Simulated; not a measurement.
Job for the program: U-B3LYP/cc-pVTZ on FHO (SMILES OF), a point of a bond scan (R = 2.144 Å).

Input:
```yaml
crystal:
  periodic: [false, false, false]
  atoms:
    - {symbol: O, position_ang: [-0.59212445, 0.38933346, 0.00000000]}
    - {symbol: F, position_ang: [1.28316927, -0.65024124, 0.00000000]}
    - {symbol: H, position_ang: [-1.18564668, -0.38122069, 0.00000000]}
basis:
  gaussian:
    orbitals: cc-pVTZ
hamiltonian:
  xc: {name: B3LYP}
magnetization: {spin_polarized: true, initial_magnetization: 0}
```

The head of its log:

```
WARN dft: RAYON_NUM_THREADS=2 ignored (pool sized by the plan → 2); use --threads N
Functional definition: B3LYP
integrals: 0.01 GiB planned
373 factors; their error is unknown
mean field: 0.17 GiB planned
mean field evaluation 1: about -4775.1058 eV, gradient 1.6e1 eV
mean field evaluation 2: about -4774.4021 eV, gradient 2.1e1 eV
```

Problem. What total energy does the run end on?

Solution. -175.5418 hartree. Its determinant has ⟨S²⟩ = 0.86, a mixture of spin states.
